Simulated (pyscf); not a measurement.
HO–Cd–F + water (H₂O) -> HO–Cd–OH + hydrogen fluoride (HF) (four-centre exchange; singlet surface; Cd–F, H–O broken, Cd–O, F–H formed). PySCF, gas phase, ωB97X-D3(BJ)/def2-SVP geometries. Energies in kJ/mol from the separated reactants.

```
level                   barrier  reaction energy
----------------------  -------  ---------------
ωB97X-D3(BJ)/def2-TZVP        ?                ?
r²SCAN/def2-TZVP          -30.6            +33.3
B3LYP-D3(BJ)/def2-TZVP    -21.1            +32.7
PBE0-D3(BJ)/def2-TZVP     -27.4            +31.0
M06-2X/def2-TZVP          -39.0            +31.7
HF/def2-TZVP                  ?            +45.5
```

Task: What belongs in the gaps?

Result: 
- ωB97X-D3(BJ)/def2-TZVP, barrier: -25.8
- ωB97X-D3(BJ)/def2-TZVP, reaction energy: +33.5
- HF/def2-TZVP, barrier: 11.2

On the reactant side the descent ends in an adduct with a Cd–O contact, 61.2 kJ/mol under the separated species and 35.4 kJ/mol under the saddle at ωB97X-D3(BJ)/def2-TZVP. On the product side the descent ends in a bound adduct, 65.5 kJ/mol under the separated species and 6.2 kJ/mol under the saddle at ωB97X-D3(BJ)/def2-TZVP. At ωB97X-D3(BJ)/def2-TZVP, r²SCAN, B3LYP-D3(BJ), PBE0-D3(BJ), M06-2X the saddle lies under the separated reactants, which points to a path from their complex (located at ωB97X-D3(BJ) alone). At ωB97X-D3(BJ)/def2-TZVP, r²SCAN, B3LYP-D3(BJ), PBE0-D3(BJ), M06-2X, HF the saddle lies under the separated products, which points to a path from their complex (located at ωB97X-D3(BJ) alone), and parting the products costs more than the saddle. What is counted as formed (Cd–O) is already present as a longer contact in the reactant adduct; forming that adduct is a step of its own. This is the saddle that the search found; another between the same sides may lie lower. Elements past Kr carry the def2 core potentials, without spin-orbit coupling.
